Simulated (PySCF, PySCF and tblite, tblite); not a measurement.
# C₅H₈O: conformers and averaged spectra, part 3 of 4

PySCF and tblite. Atoms count from 0. The steps go on from the part before.

## Step 14: Single-point energy, conformer 3: PBE0/def2-TZVP

Job settings and geometry (Å):

```
{"job": {"xc": "PBE0", "basis": "def2-TZVP", "kind": "sp"}, "charge": 0, "multiplicity": 1}
C      3.290908     0.474674    -0.354995
C      2.292949    -0.084108     0.042522
C      1.077014    -0.735036     0.506510
C     -0.186057    -0.023770     0.044298
O     -1.280940    -0.713696     0.562625
C     -2.507265    -0.166508     0.194403
H      4.181638     0.965327    -0.700928
H      1.069735    -0.782236     1.608133
H      1.045494    -1.778172     0.150401
H     -0.217578     0.005763    -1.064481
H     -0.174706     1.029731     0.391969
H     -2.649341    -0.166926    -0.904814
H     -2.620469     0.877479     0.549425
H     -3.300187    -0.777093     0.648747
```

Log:

```text
coarse grid: 11480 points
cycle   1  E = -270.1998872399  dE =  6.508e-01  |g| = 5.882e-01  |ddm| = 3.338e+00
cycle   2  E = -270.1475379219  dE =  5.235e-02  |g| = 8.078e-01  |ddm| = 3.755e+00
cycle   3  E = -270.2675347969  dE = -1.200e-01  |g| = 1.092e-01  |ddm| = 2.892e+00
cycle   4  E = -270.2696455382  dE = -2.111e-03  |g| = 3.286e-02  |ddm| = 1.555e-01
cycle   5  E = -270.2698465626  dE = -2.010e-04  |g| = 1.740e-02  |ddm| = 4.021e-02
cycle   6  E = -270.2699133179  dE = -6.676e-05  |g| = 5.124e-03  |ddm| = 1.230e-02
cycle   7  E = -270.2699197271  dE = -6.409e-06  |g| = 6.924e-04  |ddm| = 4.100e-03
final grid: 110224 points
cycle   8  E = -270.2596426402  dE = -5.796e-05  |g| = 9.826e-03  |ddm| = 1.066e-01
cycle   9  E = -270.2596298494  dE =  1.279e-05  |g| = 1.316e-02  |ddm| = 2.363e-02
cycle  10  E = -270.2596606360  dE = -3.079e-05  |g| = 1.619e-03  |ddm| = 1.809e-02
cycle  11  E = -270.2596611580  dE = -5.220e-07  |g| = 3.260e-04  |ddm| = 3.655e-03
cycle  12  E = -270.2596611640  dE = -5.945e-09  |g| = 2.826e-04  |ddm| = 3.782e-04
cycle  13  E = -270.2596611837  dE = -1.974e-08  |g| = 3.299e-05  |ddm| = 2.359e-04
cycle  14  E = -270.2596611840  dE = -2.591e-10  |g| = 8.627e-06  |ddm| = 5.339e-05
converged SCF energy = -270.2596611840
```

Run time: 8.6 s. Hardware: 1 thread of Intel Xeon 6975P-C, shared host; peak memory 0.91 GiB.

This run: HOMO -7.62 eV, LUMO 1.00 eV; dipole 1.12 D.

## Step 15: Shieldings, conformer 4: PBE0/pcSseg-1

Job settings and geometry (Å):

```
{"job": {"xc": "PBE0", "basis": "pcSseg-1", "kind": "nmr", "pop": false}, "charge": 0, "multiplicity": 1}
C      2.515990     1.389035    -0.054944
C      1.922031     0.339725     0.050857
C      1.211729    -0.928296     0.157089
C     -0.231338    -0.865742    -0.318381
O     -0.952626    -0.033058     0.532296
C     -2.271045     0.165127     0.133134
H      3.039085     2.323080    -0.140114
H      1.217558    -1.266135     1.206926
H      1.745292    -1.696658    -0.427180
H     -0.656278    -1.891905    -0.323425
H     -0.267423    -0.493852    -1.363368
H     -2.747133     0.835116     0.862834
H     -2.844704    -0.783629     0.100631
H     -2.335617     0.634047    -0.869372
```

Log:

```text
coarse grid: 11480 points
cycle   1  E = -270.0073398082  dE =  6.693e-01  |g| = 5.794e-01  |ddm| = 3.328e+00
cycle   2  E = -269.9583814015  dE =  4.896e-02  |g| = 7.889e-01  |ddm| = 1.312e+00
cycle   3  E = -270.0754598384  dE = -1.171e-01  |g| = 9.390e-02  |ddm| = 7.936e-01
cycle   4  E = -270.0770407567  dE = -1.581e-03  |g| = 2.430e-02  |ddm| = 8.816e-02
cycle   5  E = -270.0771840605  dE = -1.433e-04  |g| = 5.928e-03  |ddm| = 2.755e-02
cycle   6  E = -270.0771860113  dE = -1.951e-06  |g| = 5.047e-03  |ddm| = 7.194e-03
cycle   7  E = -270.0771922816  dE = -6.270e-06  |g| = 4.831e-04  |ddm| = 3.395e-03
final grid: 110224 points
cycle   8  E = -270.1253985504  dE = -2.549e-05  |g| = 1.007e-02  |ddm| = 2.994e-02
cycle   9  E = -270.1253861035  dE =  1.245e-05  |g| = 1.332e-02  |ddm| = 1.414e-02
cycle  10  E = -270.1254182313  dE = -3.213e-05  |g| = 1.445e-03  |ddm| = 8.243e-03
cycle  11  E = -270.1254186817  dE = -4.504e-07  |g| = 2.531e-04  |ddm| = 1.318e-03
cycle  12  E = -270.1254186880  dE = -6.254e-09  |g| = 2.002e-04  |ddm| = 3.029e-04
cycle  13  E = -270.1254186978  dE = -9.761e-09  |g| = 2.363e-05  |ddm| = 1.414e-04
cycle  14  E = -270.1254186979  dE = -1.373e-10  |g| = 6.043e-06  |ddm| = 2.671e-05
converged SCF energy = -270.1254186979

GIAO shielding tensors (ppm)
atom      isotropic    diamagn.    paramagn.     s11        s22        s33       span
  0 C      109.954     258.614    -148.661     34.879     39.408    255.574    220.696
  1 C       98.251     261.946    -163.694     -2.773      3.777    293.750    296.523
  2 C      161.933     247.532     -85.599    150.645    161.276    173.877     23.232
  3 C      111.762     245.991    -134.229     85.604     95.639    154.042     68.437
  4 O      308.879     398.523     -89.644    284.138    307.691    334.808     50.670
  5 C      125.019     242.816    -117.797     93.953     98.519    182.584     88.631
  6 H       29.505      33.208      -3.703     24.306     24.574     39.634     15.328
  7 H       28.768      27.873       0.895     24.457     27.681     34.166      9.709
  8 H       29.192      26.690       2.502     23.917     28.175     35.483     11.566
  9 H       28.161      30.313      -2.152     24.437     27.523     32.524      8.087
 10 H       28.193      30.984      -2.790     24.768     27.798     32.014      7.246
 11 H       27.523      28.233      -0.711     23.655     25.071     33.841     10.186
 12 H       28.213      27.955       0.257     24.466     25.789     34.382      9.917
 13 H       28.151      28.997      -0.846     24.299     26.113     34.042      9.743
```

Run time: 8.8 s. Hardware: 1 thread of Intel Xeon 6975P-C, shared host; peak memory 0.75 GiB.

This run: HOMO -7.45 eV, LUMO 1.03 eV; dipole 1.72 D.

## Step 16: Single-point energy, conformer 4: PBE0/def2-TZVP

Changed since step 15:

```diff
@@ -1,2 +1,2 @@
-{"job": {"xc": "PBE0", "basis": "pcSseg-1", "kind": "nmr", "pop": false}, "charge": 0, "multiplicity": 1}
+{"job": {"xc": "PBE0", "basis": "def2-TZVP", "kind": "sp"}, "charge": 0, "multiplicity": 1}
 C      2.515990     1.389035    -0.054944
```

Log:

```text
coarse grid: 11480 points
cycle   1  E = -270.1929343122  dE =  6.595e-01  |g| = 6.050e-01  |ddm| = 3.172e+00
cycle   2  E = -270.1262265567  dE =  6.671e-02  |g| = 8.594e-01  |ddm| = 1.731e+00
cycle   3  E = -270.2662248891  dE = -1.400e-01  |g| = 1.052e-01  |ddm| = 1.277e+00
cycle   4  E = -270.2681537773  dE = -1.929e-03  |g| = 3.069e-02  |ddm| = 1.185e-01
cycle   5  E = -270.2683788170  dE = -2.250e-04  |g| = 5.916e-03  |ddm| = 3.370e-02
cycle   6  E = -270.2683816508  dE = -2.834e-06  |g| = 4.843e-03  |ddm| = 9.098e-03
cycle   7  E = -270.2683873990  dE = -5.748e-06  |g| = 7.286e-04  |ddm| = 3.202e-03
final grid: 110224 points
cycle   8  E = -270.2579544927  dE = -5.720e-05  |g| = 9.993e-03  |ddm| = 1.125e-01
cycle   9  E = -270.2579375815  dE =  1.691e-05  |g| = 1.375e-02  |ddm| = 1.720e-02
cycle  10  E = -270.2579727972  dE = -3.522e-05  |g| = 2.475e-03  |ddm| = 1.059e-02
cycle  11  E = -270.2579741896  dE = -1.392e-06  |g| = 5.731e-04  |ddm| = 1.875e-03
cycle  12  E = -270.2579742525  dE = -6.296e-08  |g| = 2.370e-04  |ddm| = 5.638e-04
cycle  13  E = -270.2579742653  dE = -1.280e-08  |g| = 2.659e-05  |ddm| = 2.340e-04
cycle  14  E = -270.2579742655  dE = -1.610e-10  |g| = 8.350e-06  |ddm| = 4.367e-05
converged SCF energy = -270.2579742655
```

Run time: 9.1 s. Hardware: 1 thread of Intel Xeon 6975P-C, shared host; peak memory 0.93 GiB.

In short: HOMO -7.49 eV, LUMO 0.87 eV; dipole 1.60 D.

## Step 17: Shieldings, conformer 5: PBE0/pcSseg-1

Job settings and geometry (Å):

```
{"job": {"xc": "PBE0", "basis": "pcSseg-1", "kind": "nmr", "pop": false}, "charge": 0, "multiplicity": 1}
C      2.727852     0.338810     0.828308
C      1.764521     0.102198     0.134070
C      0.599597    -0.187191    -0.689699
C     -0.470953    -1.021355     0.025726
O     -0.909079    -0.493755     1.236778
C     -1.597791     0.714316     1.137214
H      3.581105     0.547157     1.446357
H      0.911862    -0.737359    -1.593875
H      0.166780     0.761189    -1.052032
H     -0.059214    -2.015566     0.256729
H     -1.320799    -1.162530    -0.675573
H     -0.943729     1.558186     0.846168
H     -2.018559     0.939449     2.127201
H     -2.432267     0.655979     0.408543
```

Log:

```text
coarse grid: 11480 points
cycle   1  E = -270.0061167532  dE =  6.614e-01  |g| = 5.787e-01  |ddm| = 3.332e+00
cycle   2  E = -269.9588304277  dE =  4.729e-02  |g| = 7.828e-01  |ddm| = 1.369e+00
cycle   3  E = -270.0737518863  dE = -1.149e-01  |g| = 9.927e-02  |ddm| = 8.293e-01
cycle   4  E = -270.0754443864  dE = -1.693e-03  |g| = 3.478e-02  |ddm| = 9.678e-02
cycle   5  E = -270.0756272667  dE = -1.829e-04  |g| = 2.253e-02  |ddm| = 3.858e-02
cycle   6  E = -270.0757465960  dE = -1.193e-04  |g| = 4.357e-03  |ddm| = 1.716e-02
cycle   7  E = -270.0757513055  dE = -4.709e-06  |g| = 4.174e-04  |ddm| = 3.514e-03
final grid: 110224 points
cycle   8  E = -270.1239683897  dE = -2.732e-05  |g| = 1.043e-02  |ddm| = 3.602e-02
cycle   9  E = -270.1239518010  dE =  1.659e-05  |g| = 1.434e-02  |ddm| = 1.606e-02
cycle  10  E = -270.1239891575  dE = -3.736e-05  |g| = 1.667e-03  |ddm| = 9.808e-03
cycle  11  E = -270.1239897628  dE = -6.053e-07  |g| = 4.447e-04  |ddm| = 1.518e-03
cycle  12  E = -270.1239898041  dE = -4.125e-08  |g| = 1.809e-04  |ddm| = 4.131e-04
cycle  13  E = -270.1239898118  dE = -7.734e-09  |g| = 2.552e-05  |ddm| = 1.531e-04
cycle  14  E = -270.1239898119  dE = -1.415e-10  |g| = 7.088e-06  |ddm| = 3.126e-05
converged SCF energy = -270.1239898119

GIAO shielding tensors (ppm)
atom      isotropic    diamagn.    paramagn.     s11        s22        s33       span
  0 C      108.569     257.898    -149.330     32.268     37.258    256.180    223.912
  1 C      100.239     262.497    -162.258      0.438      6.060    294.218    293.781
  2 C      166.305     249.067     -82.762    145.299    166.754    186.862     41.563
  3 C      113.786     243.841    -130.054     85.904     99.979    155.477     69.572
  4 O      319.110     393.778     -74.668    283.064    320.011    354.254     71.190
  5 C      129.207     245.369    -116.162     93.883    112.417    181.320     87.437
  6 H       29.447      32.890      -3.444     24.206     24.422     39.712     15.506
  7 H       29.464      27.748       1.716     24.147     28.325     35.921     11.774
  8 H       28.496      29.878      -1.383     24.838     27.729     32.919      8.081
  9 H       27.400      28.903      -1.503     22.692     26.944     32.563      9.871
 10 H       28.255      29.850      -1.595     23.428     28.161     33.176      9.748
 11 H       27.803      30.191      -2.388     23.445     26.825     33.140      9.695
 12 H       27.628      27.905      -0.277     23.931     25.137     33.817      9.885
 13 H       28.700      28.869      -0.168     25.085     26.248     34.767      9.683
```

Wall time 8.8 s (1 thread of Intel Xeon 6975P-C, shared host); peak memory 0.75 GiB.

Key values: HOMO -7.36 eV, LUMO 0.94 eV; dipole 1.62 D.

## Step 18: Single-point energy, conformer 5: PBE0/def2-TZVP

Changed since step 17:

```diff
@@ -1,2 +1,2 @@
-{"job": {"xc": "PBE0", "basis": "pcSseg-1", "kind": "nmr", "pop": false}, "charge": 0, "multiplicity": 1}
+{"job": {"xc": "PBE0", "basis": "def2-TZVP", "kind": "sp"}, "charge": 0, "multiplicity": 1}
 C      2.727852     0.338810     0.828308
```

Log:

```text
coarse grid: 11480 points
cycle   1  E = -270.1910764491  dE =  6.520e-01  |g| = 6.047e-01  |ddm| = 3.426e+00
cycle   2  E = -270.1267301195  dE =  6.435e-02  |g| = 8.521e-01  |ddm| = 3.098e+00
cycle   3  E = -270.2640760776  dE = -1.373e-01  |g| = 1.082e-01  |ddm| = 2.373e+00
cycle   4  E = -270.2660840908  dE = -2.008e-03  |g| = 3.541e-02  |ddm| = 1.355e-01
cycle   5  E = -270.2663076998  dE = -2.236e-04  |g| = 1.940e-02  |ddm| = 4.441e-02
cycle   6  E = -270.2663896468  dE = -8.195e-05  |g| = 5.981e-03  |ddm| = 1.455e-02
cycle   7  E = -270.2663984979  dE = -8.851e-06  |g| = 5.364e-04  |ddm| = 4.486e-03
final grid: 110224 points
cycle   8  E = -270.2559703179  dE = -6.142e-05  |g| = 1.006e-02  |ddm| = 1.467e-01
cycle   9  E = -270.2559559887  dE =  1.433e-05  |g| = 1.360e-02  |ddm| = 2.375e-02
cycle  10  E = -270.2559891638  dE = -3.318e-05  |g| = 1.682e-03  |ddm| = 1.507e-02
cycle  11  E = -270.2559897316  dE = -5.678e-07  |g| = 4.628e-04  |ddm| = 2.903e-03
cycle  12  E = -270.2559897624  dE = -3.084e-08  |g| = 2.986e-04  |ddm| = 4.979e-04
cycle  13  E = -270.2559897840  dE = -2.164e-08  |g| = 3.663e-05  |ddm| = 2.899e-04
cycle  14  E = -270.2559897843  dE = -2.967e-10  |g| = 8.594e-06  |ddm| = 4.461e-05
converged SCF energy = -270.2559897843
```

Run time: 10 s. Hardware: 1 thread of Intel Xeon 6975P-C, shared host; peak memory 0.93 GiB.

This run: HOMO -7.38 eV, LUMO 0.80 eV; dipole 1.55 D.

## Step 19: Couplings, conformer 1: B3LYP/pcSseg-1+pcJ-1

Job settings and geometry (Å):

```
{"job": {"xc": "B3LYP", "basis": {"default": "pcSseg-1", "H": "pcJ-1"}, "nuclei": ["H", "F", "P", "Si", "B"], "kind": "j"}, "charge": 0, "multiplicity": 1}
C      3.192833    -0.060084     0.605739
C      2.110957     0.126362     0.093869
C      0.792681     0.306330    -0.494700
C     -0.197848    -0.774940    -0.043008
O     -1.450262    -0.646260    -0.642973
C     -2.265694     0.345575    -0.097432
H      4.157330    -0.214174     1.053040
H      0.861245     0.280031    -1.595429
H      0.411189     1.306863    -0.227703
H     -0.279310    -0.761375     1.062614
H      0.195542    -1.761887    -0.330178
H     -3.249134     0.273130    -0.583301
H     -1.877159     1.368870    -0.267100
H     -2.403045     0.211084     0.994095
```

Log:

```text
coarse grid: 11480 points
cycle   1  E = -270.3295628909  dE =  6.041e-01  |g| = 6.328e-01  |ddm| = 3.211e+00
cycle   2  E = -270.2555299861  dE =  7.403e-02  |g| = 9.063e-01  |ddm| = 1.701e+00
cycle   3  E = -270.4073170271  dE = -1.518e-01  |g| = 1.287e-01  |ddm| = 1.176e+00
cycle   4  E = -270.4103212512  dE = -3.004e-03  |g| = 4.058e-02  |ddm| = 1.368e-01
cycle   5  E = -270.4105214371  dE = -2.002e-04  |g| = 3.007e-02  |ddm| = 4.476e-02
cycle   6  E = -270.4107398741  dE = -2.184e-04  |g| = 4.618e-03  |ddm| = 2.139e-02
cycle   7  E = -270.4107450629  dE = -5.189e-06  |g| = 5.918e-04  |ddm| = 3.435e-03
final grid: 110224 points
cycle   8  E = -270.4713244423  dE = -3.633e-05  |g| = 6.370e-03  |ddm| = 2.172e-02
cycle   9  E = -270.4713180954  dE =  6.347e-06  |g| = 8.616e-03  |ddm| = 1.036e-02
cycle  10  E = -270.4713330235  dE = -1.493e-05  |g| = 1.465e-03  |ddm| = 6.760e-03
cycle  11  E = -270.4713334637  dE = -4.402e-07  |g| = 3.784e-04  |ddm| = 1.343e-03
cycle  12  E = -270.4713334888  dE = -2.509e-08  |g| = 2.114e-04  |ddm| = 3.785e-04
cycle  13  E = -270.4713334989  dE = -1.019e-08  |g| = 2.868e-05  |ddm| = 1.660e-04
cycle  14  E = -270.4713334991  dE = -1.920e-10  |g| = 7.095e-06  |ddm| = 3.235e-05
converged SCF energy = -270.4713334991

Indirect spin-spin couplings (Hz)
  i      j    bonds     total        FC       PSO       DSO        SD
  6 H    7 H    4     -4.371    -4.131     1.266    -1.506         -
  6 H    8 H    4     -4.321    -4.088     1.250    -1.483         -
  6 H   11 H    7     -0.202    -0.059     0.641    -0.785         -
  6 H   12 H    7     -0.179    -0.064     0.485    -0.600         -
  7 H    8 H    2    -18.226   -18.261     1.895    -1.860         -
  7 H    9 H    3     13.032    13.414     2.326    -2.708         -
  7 H   10 H    3      5.671     5.697     0.250    -0.276         -
  7 H   13 H    5     -0.257    -0.036     1.189    -1.409         -
  8 H    9 H    3      5.305     5.343     0.246    -0.284         -
  8 H   10 H    3     14.199    14.591     2.343    -2.735         -
  8 H   11 H    5     -0.360    -0.201     0.794    -0.953         -
  8 H   12 H    5     -0.192    -0.643    -2.256     2.706         -
  9 H   10 H    2    -13.578   -13.510     1.723    -1.791         -
  9 H   11 H    4     -0.664    -0.340     1.498    -1.822         -
  9 H   12 H    4      0.305     0.445     0.387    -0.526         -
  9 H   13 H    4      0.354     0.076    -1.498     1.777         -
 10 H   12 H    4     -0.995    -0.629     1.760    -2.126         -
 10 H   13 H    4     -0.414    -0.126     1.310    -1.599         -
 11 H   12 H    2    -12.765   -12.543     2.166    -2.388         -
 11 H   13 H    2    -13.112   -12.861     2.213    -2.464         -
 12 H   13 H    2     -8.924    -8.746     2.057    -2.235         -
```

Run time: 13 s. Hardware: 1 thread of Intel Xeon 6975P-C, shared host; peak memory 0.89 GiB.

In short: HOMO -7.13 eV, LUMO 0.76 eV; dipole 1.14 D.

(Continued in part 4 of 4.)
